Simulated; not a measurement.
Input file:

```yaml
crystal:
  periodic: [false, false, false]
  atoms:
    - {symbol: Al, position_ang: [0.000000, -0.168415, 2.283727]}
    - {symbol: Na, position_ang: [0.000000, 0.104865, -2.854052]}
    - {symbol: H, position_ang: [0.000000, 2.116467, 3.964037]}
basis:
  gaussian: {orbitals: "6-31G*", fitting: {mean_field: def2-universal-jkfit}}
magnetization: {spin_polarized: true, initial_magnetization: 1}
hamiltonian: {xc: {name: PBE0}}
correlation: {method: bccd_t, electrons: outside_noble_gas}
scf: {omitted_lower_state_checks: [cluster_reference]}
output: {forces: true}
```

```sh
$ dft run in.yaml --threads 1 --pin off --events-out ev --progress --plain --max-ram 2393MiB
```

(1) Roughly how long does this take on 1 thread of Arm Neoverse N1, shared host, and how much host memory?

```
these checks for a lower state are left out or cut short: cluster_reference
258 factors; integrals over basis functions are off by at most 2.7e-1 eV
mean field evaluation 1: about -11016.7847 eV, gradient 9.7e0 eV
mean field evaluation 2: about -11016.7847 eV, gradient 9.7e0 eV
mean field evaluation 4: about -11016.5467 eV, gradient 6.7e0 eV
mean field evaluation 8: about -11018.7647 eV, gradient 1.7e-1 eV
mean field evaluation 16: about -11018.7658 eV, gradient 3.6e-3 eV
mean field evaluation 32: about -11018.5222 eV, gradient 2.9e0 eV
mean field evaluation 64: about -11017.8487 eV, gradient 4.3e0 eV
mean field evaluation 96: about -11017.3632 eV, gradient 3.6e0 eV
mean field -11018.76851935 eV, -404.9322742966 hartree, gradient 3.8e-6 eV, S^2 0.818147; 9 other end points of the search recorded, 0 dependent functions left out
10 core orbitals not correlated: weight in the atoms' cores, before any rotation towards them, 1.000 or more for the frozen orbitals, at most 0.000 for the correlated occupied ones
reference -10998.50815427 eV, -404.1877196127 hartree; 3, 2 occupied and 27, 28 virtual orbitals, 258 factors
second order -1.42149376 eV of doubles, -0.13635143 eV of singles
cycle   1  -1.89052452 eV  change   -3.4e-1 eV  update   9.7e-2
cycle   2  -2.13523693 eV  change   -2.4e-1 eV  update   5.1e-2
...
cycle  21  -2.28415657 eV  change    1.7e-6 eV  update   2.7e-6
cycle  22  -2.28415632 eV  change    2.5e-7 eV  update   1.7e-6
cycle  23  -2.28415597 eV  change    3.5e-7 eV  update   1.1e-6
cycle  24  -2.28415621 eV  change   -2.4e-7 eV  update   8.0e-7
cycle  25  -2.28415650 eV  change   -2.9e-7 eV  update   5.0e-7
cycle  26  -2.28415645 eV  change    4.7e-8 eV  update   3.4e-7
cycle  27  -2.28415636 eV  change    9.3e-8 eV  update   2.3e-7
cycle  28  -2.28415632 eV  change    4.0e-8 eV  update   1.7e-7
cycle  29  -2.28415640 eV  change   -7.8e-8 eV  update   1.3e-7
cycle  30  -2.28415628 eV  change    1.1e-7 eV  update   9.3e-8
perturbative correction -0.07498155 eV, -0.0027555212 hartree
the calculation of the forces begins
Total energy: -11000.86729210 eV, -404.2744163291 hartree
Atom 0 at     0.000000    -0.168415     2.283727 Å, force    -0.000000     1.101415     0.788209 eV/Å
Atom 1 at     0.000000     0.104865    -2.854052 Å, force     0.000000     0.001606     0.030177 eV/Å
Atom 2 at     0.000000     2.116467     3.964037 Å, force     0.000000    -1.103021    -0.818386 eV/Å
Dipole moment:     0.000000    -0.408297    -0.445760 e Å
Checks for a lower state left out: cluster_reference
```

Forces (eV/Å):
```
Al   0.000  1.101  0.788
Na   0.000  0.002  0.030
H    0.000 -1.103 -0.818
```

The singles that turn the determinant into the Brueckner one have T1 = 0.077.

## Answers

(1) 16 s wall and 0.18 GiB.
